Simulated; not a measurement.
Results of r²SCAN (plane waves, PAW) for 1T (CdI2-type) TiS2.

Rigid layers of the crystal as relaxed at this level are moved apart or together:

```tsv
run	k mesh	layer repeat (Å)	energy against free layers (meV/Å²)	gap on the mesh (eV)
1	12×12×6	5.4	1.39	0.000
2	12×12×6	5.55	-2.50	0.025
3	12×12×6	5.7	-4.64	0.189
4	12×12×6	5.9	-5.70	0.210
5	12×12×6	6.2	-5.29	0.244
6	12×12×6	6.7	-3.24	0.289
7	12×12×6	7.7	-0.73	0.332
8	12×12×4	9.7	-0.02	0.346
```

The lowest energy of these points lies at a layer repeat of 5.90 Å.

Note: r²SCAN was run without a dispersion term, so it misses long-range van der Waals attraction and binds the layers too weakly. The depth of this curve is not a realistic binding energy of TiS2.
